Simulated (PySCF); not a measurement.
**BH4−: NMR shifts at several levels of theory**

Aim: compute the NMR shifts of BH4− (`[BH4-]`) at several levels, and see how far they spread and what each costs.

Computed with PySCF 2.14.0, with density-fitted response routines of our own, on a single molecule in the gas phase. Atoms count from 0, in the outputs and in this text.

## Step 1: The starting structure

5 atoms, charge -1, multiplicity 1; geometry from: GFN2-xTB.

Bonds of the start (Å): B0–H1 1.23, B0–H2 1.23, B0–H3 1.23, B0–H4 1.23.

## Step 2: Relaxing the molecule at PBE0-D3(BJ)/def2-SVP

What the job is given:

```
{"job": {"xc": "PBE0", "basis": "def2-SVP", "d3": "d3bj", "grid": 1, "kind": "geom"}, "charge": -1, "multiplicity": 1}
B      0.003770     0.000750    -0.006690
H     -0.782840    -0.819510    -0.473570
H      0.165780    -0.221240     1.191120
H     -0.450420     1.132380    -0.156220
H      1.080950    -0.086680    -0.589010
```

What it wrote:

```text
step   0  E = -27.17949708  max force = 0.008829
step   1  E = -27.18031495  max force = 0.000817
step   2  E = -27.18032247  max force = 0.000045
step   3  E = -27.18032249  max force = 0.000009
optimisation converged
```

Run time: 1.8 s. Hardware: 1 thread, shared host.

The steps of the relaxation:

```
step  energy from step 0 (eV)  largest force component (eV/Å)
   0                   0.0000                          0.4540
   1                  -0.0223                          0.0420
   2                  -0.0225                          0.0023
   3                  -0.0225                          0.0005
```

Distances of close pairs at the start and the end, largest changes first:

```
 bond  before (Å)  after (Å)  change (Å)
B0–H4       1.228      1.252      +0.025
B0–H3       1.229      1.252      +0.024
B0–H1       1.229      1.252      +0.024
B0–H2       1.229      1.252      +0.023
```

The final coordinates are the input of the step that follows.

```
                         at the end point                value
  point group (found at 0.08 Å tolerance)                   Td
rotational constants (GHz, main isotopes)  119.9, 119.9, 119.9
```

## Step 3: Shielding tensors: PBE/pcSseg-2

What the job is given:

```
{"job": {"kind": "nmr", "xc": "PBE", "basis": "pcSseg-2", "pop": false}, "charge": -1, "multiplicity": 1}
B      0.003479     0.001115    -0.006871
H     -0.797952    -0.835735    -0.482061
H      0.168810    -0.225522     1.213668
H     -0.459399     1.154941    -0.158265
H      1.102302    -0.089099    -0.600840
```

Method: GIAO PBE/pcSseg-2 NMR shielding, non-relativistic, gas phase.

What it wrote:

```text
coarse grid: 3568 points
cycle   1  E = -27.0895160931  dE = -2.299e-01  |g| = 5.139e-01  |ddm| = 1.175e+00
cycle   2  E = -26.9383180691  dE =  1.512e-01  |g| = 7.650e-01  |ddm| = 1.378e+00
cycle   3  E = -27.2009390878  dE = -2.626e-01  |g| = 2.291e-02  |ddm| = 9.357e-01
cycle   4  E = -27.2012022815  dE = -2.632e-04  |g| = 2.657e-03  |ddm| = 4.001e-02
cycle   5  E = -27.2012052180  dE = -2.936e-06  |g| = 4.680e-04  |ddm| = 3.779e-03
final grid: 32696 points
cycle   6  E = -27.2070470102  dE = -2.219e-05  |g| = 2.978e-03  |ddm| = 1.924e-02
cycle   7  E = -27.2070436048  dE =  3.405e-06  |g| = 4.167e-03  |ddm| = 5.905e-03
cycle   8  E = -27.2070498230  dE = -6.218e-06  |g| = 2.116e-04  |ddm| = 3.810e-03
cycle   9  E = -27.2070498434  dE = -2.039e-08  |g| = 2.065e-05  |ddm| = 2.644e-04
cycle  10  E = -27.2070498436  dE = -2.150e-10  |g| = 4.174e-06  |ddm| = 2.960e-05
converged SCF energy = -27.2070498436

GIAO shielding tensors (ppm)
atom      isotropic    diamagn.    paramagn.     s11        s22        s33       span
  0 B      150.798     186.067     -35.269    150.796    150.798    150.800      0.004
  1 H       31.515      29.678       1.837     30.359     30.359     33.828      3.469
  2 H       31.515      29.677       1.838     30.359     30.359     33.828      3.469
  3 H       31.515      29.678       1.837     30.359     30.359     33.827      3.469
  4 H       31.516      29.680       1.836     30.359     30.360     33.828      3.469
```

Wall time 2.3 s (1 thread, shared host).

The references, computed at this level on geometries of the same kind, shield at (ppm): 1H TMS 31.18, 11B BF3·OEt2 92.7. Their shielding less the atom's gives the shift. The references are single molecules in the gas phase. Atoms listed in one row are averaged.

```
         atoms          environment  σ (ppm)  δ (ppm)
H1, H2, H3, H4  hydrogen on a boron    31.52    -0.34
            B0  boron bonded to 4 H    150.8    -58.1
```

## Step 4: Nuclear shieldings: KT2/pcSseg-2

What the job is given:

```
{"job": {"kind": "nmr", "xc": "KT2", "basis": "pcSseg-2", "pop": false}, "charge": -1, "multiplicity": 1}
B      0.003479     0.001115    -0.006871
H     -0.797952    -0.835735    -0.482061
H      0.168810    -0.225522     1.213668
H     -0.459399     1.154941    -0.158265
H      1.102302    -0.089099    -0.600840
```

With the program's defaults for keys left out, this is: GIAO KT2/pcSseg-2 NMR shielding, non-relativistic, gas phase.

What it wrote:

```text
coarse grid: 3568 points
cycle   1  E = -27.6423438123  dE = -2.305e-01  |g| = 4.808e-01  |ddm| = 1.163e+00
cycle   2  E = -27.5351409548  dE =  1.072e-01  |g| = 6.911e-01  |ddm| = 1.255e+00
cycle   3  E = -27.7439371588  dE = -2.088e-01  |g| = 1.697e-02  |ddm| = 8.069e-01
cycle   4  E = -27.7441206709  dE = -1.835e-04  |g| = 2.391e-03  |ddm| = 4.122e-02
cycle   5  E = -27.7441230218  dE = -2.351e-06  |g| = 4.085e-04  |ddm| = 2.454e-03
final grid: 32696 points
cycle   6  E = -27.7505612779  dE = -2.596e-05  |g| = 5.403e-03  |ddm| = 5.475e-02
cycle   7  E = -27.7505487456  dE =  1.253e-05  |g| = 7.906e-03  |ddm| = 1.191e-02
cycle   8  E = -27.7505722299  dE = -2.348e-05  |g| = 2.145e-05  |ddm| = 7.229e-03
cycle   9  E = -27.7505722300  dE = -8.867e-11  |g| = 1.251e-05  |ddm| = 4.694e-05
converged SCF energy = -27.7505722300

GIAO shielding tensors (ppm)
atom      isotropic    diamagn.    paramagn.     s11        s22        s33       span
  0 B      153.688     187.053     -33.365    153.686    153.688    153.689      0.003
  1 H       31.549      29.701       1.848     30.320     30.320     34.008      3.687
  2 H       31.549      29.702       1.847     30.320     30.320     34.007      3.687
  3 H       31.549      29.701       1.848     30.320     30.320     34.007      3.687
  4 H       31.550      29.701       1.849     30.320     30.320     34.008      3.687
```

It took 2.3 s on 1 thread, shared host.

In short: δ B0 -55.4, H1 -0.37 ppm (means over like atoms).

## Step 5: Nuclear shieldings: KT3/pcSseg-2

What the job is given:

```
{"job": {"kind": "nmr", "xc": "KT3", "basis": "pcSseg-2", "pop": false}, "charge": -1, "multiplicity": 1}
B      0.003479     0.001115    -0.006871
H     -0.797952    -0.835735    -0.482061
H      0.168810    -0.225522     1.213668
H     -0.459399     1.154941    -0.158265
H      1.102302    -0.089099    -0.600840
```

With the program's defaults for keys left out, this is: GIAO KT3/pcSseg-2 NMR shielding, non-relativistic, gas phase.

What it wrote:

```text
coarse grid: 3568 points
cycle   1  E = -27.6428365494  dE = -2.353e-01  |g| = 4.813e-01  |ddm| = 1.167e+00
cycle   2  E = -27.5078038000  dE =  1.350e-01  |g| = 7.162e-01  |ddm| = 1.379e+00
cycle   3  E = -27.7451194367  dE = -2.373e-01  |g| = 1.544e-02  |ddm| = 9.238e-01
cycle   4  E = -27.7452048984  dE = -8.546e-05  |g| = 2.046e-03  |ddm| = 3.227e-02
cycle   5  E = -27.7452067344  dE = -1.836e-06  |g| = 5.117e-04  |ddm| = 3.882e-03
final grid: 32696 points
cycle   6  E = -27.7518776549  dE = -3.211e-05  |g| = 1.987e-03  |ddm| = 3.610e-02
cycle   7  E = -27.7518765679  dE =  1.087e-06  |g| = 2.468e-03  |ddm| = 4.102e-03
cycle   8  E = -27.7518788305  dE = -2.263e-06  |g| = 1.983e-04  |ddm| = 2.463e-03
cycle   9  E = -27.7518788474  dE = -1.687e-08  |g| = 2.610e-05  |ddm| = 2.623e-04
cycle  10  E = -27.7518788478  dE = -3.844e-10  |g| = 3.114e-06  |ddm| = 3.969e-05
converged SCF energy = -27.7518788478

GIAO shielding tensors (ppm)
atom      isotropic    diamagn.    paramagn.     s11        s22        s33       span
  0 B      151.387     186.615     -35.228    151.386    151.387    151.390      0.004
  1 H       31.720      30.050       1.670     30.594     30.594     33.970      3.376
  2 H       31.720      30.051       1.669     30.594     30.595     33.970      3.376
  3 H       31.719      30.049       1.671     30.594     30.594     33.970      3.376
  4 H       31.720      30.049       1.671     30.595     30.595     33.970      3.376
```

Wall time 2.2 s (1 thread, shared host).

In short: δ B0 -52.7, H1 -0.37 ppm (means over like atoms).

## Step 6: Shielding tensors: B3LYP/pcSseg-2

What the job is given:

```
{"job": {"kind": "nmr", "xc": "B3LYP", "basis": "pcSseg-2", "pop": false}, "charge": -1, "multiplicity": 1}
B      0.003479     0.001115    -0.006871
H     -0.797952    -0.835735    -0.482061
H      0.168810    -0.225522     1.213668
H     -0.459399     1.154941    -0.158265
H      1.102302    -0.089099    -0.600840
```

Level: GIAO B3LYP/pcSseg-2 NMR shielding, non-relativistic, gas phase.

What it wrote:

```text
coarse grid: 3568 points
cycle   1  E = -27.1970261896  dE = -2.789e-01  |g| = 4.215e-01  |ddm| = 1.140e+00
cycle   2  E = -27.1763194196  dE =  2.071e-02  |g| = 4.886e-01  |ddm| = 9.885e-01
cycle   3  E = -27.2746484483  dE = -9.833e-02  |g| = 5.191e-03  |ddm| = 5.219e-01
cycle   4  E = -27.2746630227  dE = -1.457e-05  |g| = 1.019e-03  |ddm| = 1.415e-02
cycle   5  E = -27.2746634238  dE = -4.011e-07  |g| = 8.886e-05  |ddm| = 1.126e-03
final grid: 32696 points
cycle   6  E = -27.2795550321  dE = -9.263e-06  |g| = 9.344e-04  |ddm| = 1.246e-02
cycle   7  E = -27.2795549897  dE =  4.249e-08  |g| = 1.024e-03  |ddm| = 2.020e-03
cycle   8  E = -27.2795553785  dE = -3.888e-07  |g| = 4.509e-05  |ddm| = 9.371e-04
cycle   9  E = -27.2795553790  dE = -5.400e-10  |g| = 7.692e-06  |ddm| = 5.985e-05
converged SCF energy = -27.2795553790

GIAO shielding tensors (ppm)
atom      isotropic    diamagn.    paramagn.     s11        s22        s33       span
  0 B      148.919     183.339     -34.420    148.917    148.919    148.921      0.004
  1 H       31.636      29.626       2.010     30.489     30.490     33.929      3.439
  2 H       31.636      29.624       2.011     30.489     30.489     33.928      3.439
  3 H       31.635      29.626       2.010     30.489     30.489     33.928      3.439
  4 H       31.636      29.628       2.008     30.490     30.490     33.929      3.439
```

Run time: 1.5 s. Hardware: 1 thread, shared host.

This run: δ B0 -52.5, H1 -0.25 ppm (means over like atoms).

## Step 7: Shielding tensors: mPW1PW91/pcSseg-2

What the job is given:

```
{"job": {"kind": "nmr", "xc": "mPW1PW91", "basis": "pcSseg-2", "pop": false}, "charge": -1, "multiplicity": 1}
B      0.003479     0.001115    -0.006871
H     -0.797952    -0.835735    -0.482061
H      0.168810    -0.225522     1.213668
H     -0.459399     1.154941    -0.158265
H      1.102302    -0.089099    -0.600840
```

With the program's defaults for keys left out, this is: GIAO mPW1PW91/pcSseg-2 NMR shielding, non-relativistic, gas phase.

What it wrote:

```text
coarse grid: 3568 points
cycle   1  E = -27.1832327681  dE = -2.843e-01  |g| = 4.020e-01  |ddm| = 1.135e+00
cycle   2  E = -27.1842255819  dE = -9.928e-04  |g| = 4.167e-01  |ddm| = 8.519e-01
cycle   3  E = -27.2541738816  dE = -6.995e-02  |g| = 5.005e-03  |ddm| = 3.999e-01
cycle   4  E = -27.2541831064  dE = -9.225e-06  |g| = 3.410e-04  |ddm| = 1.833e-02
final grid: 32696 points
cycle   5  E = -27.2581484705  dE = -1.421e-05  |g| = 1.585e-03  |ddm| = 1.774e-02
cycle   6  E = -27.2581484879  dE = -1.742e-08  |g| = 1.463e-03  |ddm| = 2.698e-03
cycle   7  E = -27.2581492369  dE = -7.490e-07  |g| = 8.231e-05  |ddm| = 1.261e-03
cycle   8  E = -27.2581492395  dE = -2.662e-09  |g| = 7.400e-06  |ddm| = 1.265e-04
cycle   9  E = -27.2581492395  dE = -2.318e-11  |g| = 1.224e-06  |ddm| = 1.050e-05
converged SCF energy = -27.2581492395

GIAO shielding tensors (ppm)
atom      isotropic    diamagn.    paramagn.     s11        s22        s33       span
  0 B      151.477     185.029     -33.552    151.476    151.477    151.480      0.004
  1 H       31.570      29.698       1.872     30.358     30.358     33.994      3.636
  2 H       31.570      29.697       1.873     30.358     30.358     33.994      3.636
  3 H       31.570      29.698       1.872     30.358     30.358     33.994      3.636
  4 H       31.570      29.700       1.870     30.358     30.359     33.994      3.636
```

Wall time 1.6 s (1 thread, shared host).

In short: δ B0 -52.4, H1 -0.28 ppm (means over like atoms).

## Step 8: Nuclear shieldings: WP04/pcSseg-2

What the job is given:

```
{"job": {"kind": "nmr", "xc": "WP04", "basis": "pcSseg-2", "pop": false}, "charge": -1, "multiplicity": 1}
B      0.003479     0.001115    -0.006871
H     -0.797952    -0.835735    -0.482061
H      0.168810    -0.225522     1.213668
H     -0.459399     1.154941    -0.158265
H      1.102302    -0.089099    -0.600840
```

Level: GIAO WP04/pcSseg-2 NMR shielding, non-relativistic, gas phase.

What it wrote:

```text
coarse grid: 3568 points
cycle   1  E = -28.2279216336  dE = -3.302e-01  |g| = 4.765e-01  |ddm| = 1.137e+00
cycle   2  E = -28.2091462572  dE =  1.878e-02  |g| = 5.268e-01  |ddm| = 1.060e+00
cycle   3  E = -28.3229770127  dE = -1.138e-01  |g| = 8.926e-03  |ddm| = 5.631e-01
cycle   4  E = -28.3230175839  dE = -4.057e-05  |g| = 1.501e-03  |ddm| = 2.196e-02
cycle   5  E = -28.3230184071  dE = -8.232e-07  |g| = 1.856e-04  |ddm| = 1.533e-03
final grid: 32696 points
cycle   6  E = -28.3297171740  dE = -2.071e-05  |g| = 9.506e-04  |ddm| = 1.799e-02
cycle   7  E = -28.3297173385  dE = -1.644e-07  |g| = 1.477e-04  |ddm| = 1.365e-03
cycle   8  E = -28.3297173427  dE = -4.264e-09  |g| = 9.384e-05  |ddm| = 2.427e-04
cycle   9  E = -28.3297173458  dE = -3.099e-09  |g| = 3.449e-05  |ddm| = 1.183e-04
cycle  10  E = -28.3297173462  dE = -3.921e-10  |g| = 2.838e-06  |ddm| = 2.920e-05
converged SCF energy = -28.3297173462

GIAO shielding tensors (ppm)
atom      isotropic    diamagn.    paramagn.     s11        s22        s33       span
  0 B      139.757     183.919     -44.162    139.755    139.756    139.759      0.004
  1 H       32.103      30.472       1.631     31.153     31.153     34.004      2.851
  2 H       32.103      30.473       1.630     31.153     31.153     34.004      2.851
  3 H       32.103      30.472       1.631     31.152     31.153     34.004      2.851
  4 H       32.103      30.472       1.631     31.153     31.153     34.004      2.851
```

It took 1.5 s on 1 thread, shared host.

This run: δ B0 -45.6, H1 -0.49 ppm (means over like atoms).

(Continued in part 2 of 2.)
